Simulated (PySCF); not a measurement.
# C₃H₈P+: magnetic properties

What do calculations give for the magnetic properties of C₃H₈P+ (`C=C[PH2+]C`)?

Programs: PySCF 2.14.0, with routines of our own; each step states its level. All values are computed. Atoms count from 0.

## (1) The system as given

12 atoms, charge 1, multiplicity 1; geometry from: GFN2-xTB.

## (2) Geometry optimisation at PBE0-D3(BJ)/def2-SVP

The job: settings as JSON, then the geometry in Å.

```
{"job": {"xc": "PBE0", "basis": "def2-SVP", "d3": "d3bj", "grid": 1, "kind": "geom"}, "charge": 1, "multiplicity": 1}
C      2.115543    -0.609937    -0.197073
C      1.006891    -0.390497     0.499358
P     -0.633538    -0.443831    -0.214346
C     -1.567284     1.066804     0.089661
H      3.085212    -0.565937     0.272352
H      2.107520    -0.839615    -1.251313
H      1.032816    -0.159358     1.558993
H     -1.335353    -1.506527     0.310707
H     -0.537285    -0.689495    -1.563898
H     -2.567207     0.986065    -0.339881
H     -1.050599     1.918962    -0.356385
H     -1.655518     1.232680     1.165799
```

Launch:

```
$ OMP_NUM_THREADS=1 python excited_run.py task.json out
```

The driver reads the jobs from task.json and runs them one after another.

Standard output:

```text
step   0  E = -459.73819400  max force = 0.018754
step   1  E = -459.74015540  max force = 0.002780
step   2  E = -459.74020137  max force = 0.000562
step   3  E = -459.74020359  max force = 0.000649
step   4  E = -459.74021107  max force = 0.000161
optimisation converged
```

Run time: 18 s. Hardware: 1 thread of Arm Neoverse N1, shared host; peak memory 0.48 GiB.

Step by step:

```csv
step,energy from step 0 (eV),largest force component (eV/Å)
0,0.0000,0.9644
1,-0.0534,0.1430
2,-0.0546,0.0289
3,-0.0547,0.0334
4,-0.0549,0.0083
```

Distances of close pairs at the start and the end, largest changes first:

```csv
bond,before (Å),after (Å),change (Å)
P2–H8,1.375,1.410,+0.035
P2–H7,1.378,1.412,+0.035
C0–H4,1.078,1.094,+0.016
C0–H5,1.079,1.095,+0.016
C1–H6,1.085,1.096,+0.012
C1–P2,1.790,1.778,-0.011
C0–C1,1.328,1.337,+0.009
C3–H9,1.091,1.100,+0.009
```

The next job starts from the end point, and lists it.

```csv
at the end point,value
point group (found at 0.08 Å tolerance),C1
"rotational constants (GHz, main isotopes)","14.991, 3.170, 2.963"
```

## (3) Magnetic properties: GIAO B3LYP/pcSseg-1

The job: settings as JSON, then the geometry in Å.

```
{"job": {"kind": "mag", "xc": "B3LYP", "basis": "pcSseg-1", "isotopologues": 4}, "charge": 1, "multiplicity": 1}
C      2.170592    -0.615268    -0.197669
C      1.067642    -0.427528     0.534211
P     -0.562991    -0.494575    -0.172368
C     -1.519113     1.006010     0.071996
H      3.156861    -0.563513     0.273624
H      2.149355    -0.824833    -1.272166
H      1.115192    -0.220346     1.609774
H     -1.289559    -1.579437     0.365182
H     -0.439072    -0.773371    -1.548720
H     -2.514230     0.887266    -0.381860
H     -0.992112     1.850721    -0.394999
H     -1.629984     1.192228     1.150690
```

With the program's defaults for keys left out, this is: GIAO B3LYP/pcSseg-1 magnetisability, rotational g tensor and spin-rotation constants, non-relativistic, gas phase.

Standard output:

```text
coarse grid: 9848 points
cycle   1  E = -460.1335478751  dE =  4.908e-01  |g| = 3.782e-01  |ddm| = 2.935e+00
cycle   2  E = -460.1189972360  dE =  1.455e-02  |g| = 4.449e-01  |ddm| = 8.029e-01
cycle   3  E = -460.1704904350  dE = -5.149e-02  |g| = 5.935e-02  |ddm| = 4.469e-01
cycle   4  E = -460.1711051371  dE = -6.147e-04  |g| = 3.358e-02  |ddm| = 5.983e-02
cycle   5  E = -460.1713904370  dE = -2.853e-04  |g| = 4.785e-03  |ddm| = 2.684e-02
cycle   6  E = -460.1713970629  dE = -6.626e-06  |g| = 8.230e-04  |ddm| = 5.398e-03
final grid: 88528 points
cycle   7  E = -460.2009692811  dE = -1.484e-05  |g| = 4.944e-03  |ddm| = 1.296e-02
cycle   8  E = -460.2009676256  dE =  1.655e-06  |g| = 5.516e-03  |ddm| = 7.714e-03
cycle   9  E = -460.2009756014  dE = -7.976e-06  |g| = 3.178e-04  |ddm| = 4.243e-03
cycle  10  E = -460.2009756252  dE = -2.382e-08  |g| = 7.227e-05  |ddm| = 4.216e-04
cycle  11  E = -460.2009756262  dE = -1.011e-09  |g| = 3.554e-05  |ddm| = 9.439e-05
cycle  12  E = -460.2009756265  dE = -2.924e-10  |g| = 1.337e-05  |ddm| = 3.381e-05
converged SCF energy = -460.2009756265

Magnetisability tensor (1e-30 J/T^2)
     -755.68       10.78        2.28
       10.78     -886.32       31.50
        2.28       31.50     -686.23
isotropic -776.08   principal values    -891.95   -755.10   -681.18
isotropic susceptibility -46.736 1e-6 cm^3/mol

Inertial axes            a          b          c
rot. const./GHz     14.9912     3.1701     2.9629
chi total           -46.682    -48.779    -44.748
chi diamagnetic    -153.533   -457.415   -483.055
chi paramagnetic    106.851    408.635    438.306
quadrupole/D A       10.222     -5.004     -5.217
g nuclear            0.7343     0.6212     0.6165
g electronic        -0.7525    -0.6086    -0.6101
g total             -0.0183     0.0126     0.0063

Spin-rotation constants (kHz, H = +C I.J)
atom  isotope        aa         bb         cc
  2    31P       20.945      4.927      4.738
  4     1H        0.531     -0.228     -0.319
  5     1H       -1.566     -0.178      0.031
  6     1H       -1.695     -0.178     -0.017
  7     1H       -1.575     -0.163     -0.083
  8     1H       -1.668     -0.228     -0.034
  9     1H       -0.388     -0.299     -0.379
 10     1H       -1.721     -0.236     -0.172
 11     1H       -1.699     -0.267     -0.140
  0    13C*       6.279      0.952      1.123
  1    13C*       4.951      0.825      0.840
  3    13C*       1.804      0.391      0.382
* in the singly substituted isotopologue

Isotopologues: g along a, b, c
2H    at 4,5,6,7,8,9,10    -0.0122     0.0085     0.0067
13C   at 0                 -0.0185     0.0124     0.0062
13C   at 1                 -0.0181     0.0123     0.0066
13C   at 3                 -0.0175     0.0124     0.0060
```

Wall time 13 s (1 thread of Arm Neoverse N1, shared host); peak memory 0.54 GiB.

From this job:

```csv
quantity,value
magnetisability,-776·10⁻³⁰ J/T²
molar susceptibility,-46.7·10⁻⁶ cm³/mol
"rotational g (a, b, c)","-0.0183, 0.0126, 0.0063"
```

## (4) Magnetic properties: GIAO B97-D/6-311G**, grid 4

Settings changed since step 3:

```diff
@@ -1,2 +1,2 @@
-{"job": {"kind": "mag", "xc": "B3LYP", "basis": "pcSseg-1", "isotopologues": 4}, "charge": 1, "multiplicity": 1}
+{"job": {"kind": "mag", "xc": "B97-D", "basis": "6-311G**", "grid": 4, "scf": {"aux": "def2-universal-jkfit"}}, "charge": 1, "multiplicity": 1}
 C      2.170592    -0.615268    -0.197669
```

Method: GIAO B97-D/6-311G** magnetisability, rotational g tensor and spin-rotation constants, non-relativistic, gas phase.

Standard output:

```text
final grid: 240568 points
cycle   1  E = -460.1053314528  dE =  4.014e-01  |g| = 4.575e-01  |ddm| = 2.537e+00
cycle   2  E = -460.0332947574  dE =  7.204e-02  |g| = 6.735e-01  |ddm| = 9.343e-01
cycle   3  E = -460.1548235117  dE = -1.215e-01  |g| = 1.057e-01  |ddm| = 6.191e-01
cycle   4  E = -460.1568167080  dE = -1.993e-03  |g| = 6.388e-02  |ddm| = 1.093e-01
cycle   5  E = -460.1579358255  dE = -1.119e-03  |g| = 9.624e-03  |ddm| = 4.973e-02
cycle   6  E = -460.1579630250  dE = -2.720e-05  |g| = 2.321e-03  |ddm| = 1.001e-02
cycle   7  E = -460.1579644447  dE = -1.420e-06  |g| = 6.261e-04  |ddm| = 2.343e-03
cycle   8  E = -460.1579645498  dE = -1.051e-07  |g| = 1.341e-04  |ddm| = 6.017e-04
cycle   9  E = -460.1579645543  dE = -4.498e-09  |g| = 3.498e-05  |ddm| = 1.341e-04
cycle  10  E = -460.1579645546  dE = -2.823e-10  |g| = 7.145e-06  |ddm| = 3.514e-05
converged SCF energy = -460.1579645546

Magnetisability tensor (1e-30 J/T^2)
     -741.07       10.47        0.26
       10.47     -875.75       30.44
        0.26       30.44     -677.40
isotropic -764.74   principal values    -881.07   -740.36   -672.78
isotropic susceptibility -46.054 1e-6 cm^3/mol

Inertial axes            a          b          c
rot. const./GHz     14.9912     3.1701     2.9629
chi total           -45.817    -48.229    -44.115
chi diamagnetic    -152.750   -456.338   -481.979
chi paramagnetic    106.933    408.109    437.864
quadrupole/D A       10.554     -5.172     -5.383
g nuclear            0.7343     0.6212     0.6165
g electronic        -0.7531    -0.6078    -0.6095
g total             -0.0188     0.0134     0.0070

Spin-rotation constants (kHz, H = +C I.J)
atom  isotope        aa         bb         cc
  2    31P       20.917      4.891      4.697
  4     1H        0.528     -0.234     -0.320
  5     1H       -1.562     -0.181      0.029
  6     1H       -1.691     -0.181     -0.019
  7     1H       -1.581     -0.162     -0.082
  8     1H       -1.671     -0.227     -0.033
  9     1H       -0.389     -0.302     -0.381
 10     1H       -1.750     -0.239     -0.173
 11     1H       -1.733     -0.271     -0.141
  0    13C*       5.916      0.892      1.053
  1    13C*       4.709      0.785      0.796
  3    13C*       1.734      0.382      0.367
* in the singly substituted isotopologue
```

Run time: 38 s. Hardware: 1 thread of Arm Neoverse N1, shared host; peak memory 0.49 GiB.

In short:

```csv
quantity,value
magnetisability,-765·10⁻³⁰ J/T²
molar susceptibility,-46.1·10⁻⁶ cm³/mol
"rotational g (a, b, c)","-0.0188, 0.0134, 0.0070"
```

## (5) Magnetic properties: GIAO HCTH407/6-31G

Settings changed since step 4:

```diff
@@ -1,2 +1,2 @@
-{"job": {"kind": "mag", "xc": "B97-D", "basis": "6-311G**", "grid": 4, "scf": {"aux": "def2-universal-jkfit"}}, "charge": 1, "multiplicity": 1}
+{"job": {"kind": "mag", "xc": "HCTH407", "basis": "6-31G", "scf": {"aux": "def2-qzvpp-jkfit"}}, "charge": 1, "multiplicity": 1}
 C      2.170592    -0.615268    -0.197669
```

Method: GIAO HCTH407/6-31G magnetisability, rotational g tensor and spin-rotation constants, non-relativistic, gas phase.

Standard output:

```text
final grid: 88528 points
cycle   1  E = -460.1141573065  dE =  4.755e-01  |g| = 4.124e-01  |ddm| = 3.042e+00
cycle   2  E = -460.0571883100  dE =  5.697e-02  |g| = 5.894e-01  |ddm| = 1.273e+00
cycle   3  E = -460.1647276763  dE = -1.075e-01  |g| = 9.454e-02  |ddm| = 7.965e-01
cycle   4  E = -460.1671112402  dE = -2.384e-03  |g| = 2.247e-02  |ddm| = 1.012e-01
cycle   5  E = -460.1672575347  dE = -1.463e-04  |g| = 5.853e-03  |ddm| = 3.328e-02
cycle   6  E = -460.1672699540  dE = -1.242e-05  |g| = 8.844e-04  |ddm| = 9.321e-03
cycle   7  E = -460.1672702286  dE = -2.746e-07  |g| = 1.831e-04  |ddm| = 1.511e-03
cycle   8  E = -460.1672702378  dE = -9.222e-09  |g| = 6.609e-05  |ddm| = 2.992e-04
cycle   9  E = -460.1672702391  dE = -1.308e-09  |g| = 8.718e-06  |ddm| = 9.240e-05
cycle  10  E = -460.1672702391  dE = -3.149e-11  |g| = 1.773e-06  |ddm| = 1.939e-05
converged SCF energy = -460.1672702391

Magnetisability tensor (1e-30 J/T^2)
     -802.78       12.45        0.41
       12.45     -943.86       30.00
        0.41       30.00     -746.08
isotropic -830.91   principal values    -949.34   -801.84   -741.55
isotropic susceptibility -50.038 1e-6 cm^3/mol

Inertial axes            a          b          c
rot. const./GHz     14.9912     3.1701     2.9629
chi total           -49.643    -52.268    -48.205
chi diamagnetic    -152.663   -456.865   -482.408
chi paramagnetic    103.020    404.598    434.202
quadrupole/D A        9.914     -4.768     -5.146
g nuclear            0.7343     0.6212     0.6165
g electronic        -0.7256    -0.6026    -0.6044
g total              0.0087     0.0186     0.0121

Spin-rotation constants (kHz, H = +C I.J)
atom  isotope        aa         bb         cc
  2    31P       17.108      4.060      3.882
  4     1H        0.435     -0.248     -0.325
  5     1H       -1.611     -0.198      0.009
  6     1H       -1.702     -0.196     -0.043
  7     1H       -1.716     -0.204     -0.132
  8     1H       -1.812     -0.268     -0.089
  9     1H       -0.524     -0.318     -0.380
 10     1H       -1.816     -0.254     -0.184
 11     1H       -1.795     -0.285     -0.153
  0    13C*       5.304      0.798      0.951
  1    13C*       4.330      0.697      0.694
  3    13C*       1.440      0.316      0.311
* in the singly substituted isotopologue
```

It took 8.7 s on 1 thread of Arm Neoverse N1, shared host; peak memory 0.49 GiB.

In short:

```csv
quantity,value
magnetisability,-831·10⁻³⁰ J/T²
molar susceptibility,-50.0·10⁻⁶ cm³/mol
"rotational g (a, b, c)","0.0087, 0.0186, 0.0121"
```

## (6) The levels compared

```csv
level,ξ (10⁻³⁰ J/T²),g(a),g(b),gap (eV),functions,time
GIAO B3LYP/pcSseg-1,-776,-0.0183,0.0126,7.08,115,13 s
"GIAO B97-D/6-311G**, grid 4",-765,-0.0188,0.0134,5.42,128,38 s
GIAO HCTH407/6-31G,-831,0.0087,0.0186,5.66,56,8.7 s
```

## (7) What came out

| quantity | value |
| --- | --- |
| point group | C1 |
| rotational constants (main isotopes) | 14.99, 3.17, 2.96 GHz |
| magnetisability (step 3, GIAO B3LYP/pcSseg-1) | -776·10⁻³⁰ J/T² |
| molar susceptibility (step 3, GIAO B3LYP/pcSseg-1) | -46.7·10⁻⁶ cm³/mol |
| rotational g (a, b, c) (step 3, GIAO B3LYP/pcSseg-1) | -0.0183, 0.0126, 0.0063 |
| magnetisability over the levels | -831 to -765·10⁻³⁰ J/T² |

**Reading.** The optimisation took 4 steps and gained 0.055 eV; among the close pairs (by a distance rule), P2–H8 changed most, from 1.375 to 1.410 Å. No frequency check was run at this level, so the end point may be a saddle. For an ion, the motion of the centre of mass in the field is left out. The magnetisability spreads by 8.4 % over 3 levels, from GIAO HCTH407/6-31G (8.7 s) to GIAO B97-D/6-311G**, grid 4 (38 s); the runs took 8.7 s to 38 s. Vibrational averaging and real surroundings are missing from these values.
